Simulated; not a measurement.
Results of PBEsol+SOC (plane waves, PAW) for InS (Pnnm, No. 58).

Settings: plane-wave cutoff 520 eV, 8×4×8 k mesh (along the axes of the cell as run), Fermi–Dirac smearing 0.01 eV, PAW data made under PBE.

Cell (measured lattice):

```
InS
1.0
    4.44300     0.00000     0.00000
    0.00000    10.64200     0.00000
    0.00000     0.00000     3.94000
In S
4 4
Direct
  0.12500   0.12100   0.00000
  0.87500   0.87900   0.00000
  0.62500   0.37900   0.50000
  0.37500   0.62100   0.50000
  0.99500   0.35500   0.00000
  0.00500   0.64500   0.00000
  0.49500   0.14500   0.50000
  0.50500   0.85500   0.50000
```

Question: Estimate the band gap, smallest direct gap on the k points sampled and direct gap at Γ that the calculation returns.

Answer: 
band gap: 0.66 eV (indirect)
smallest direct gap on the k points sampled: 1.42 eV
direct gap at Γ: 2.17 eV

Note: cell and atoms aren't relaxed at this level (pressure -1.1 GPa).

Computing time: very roughly 8 core-minutes.
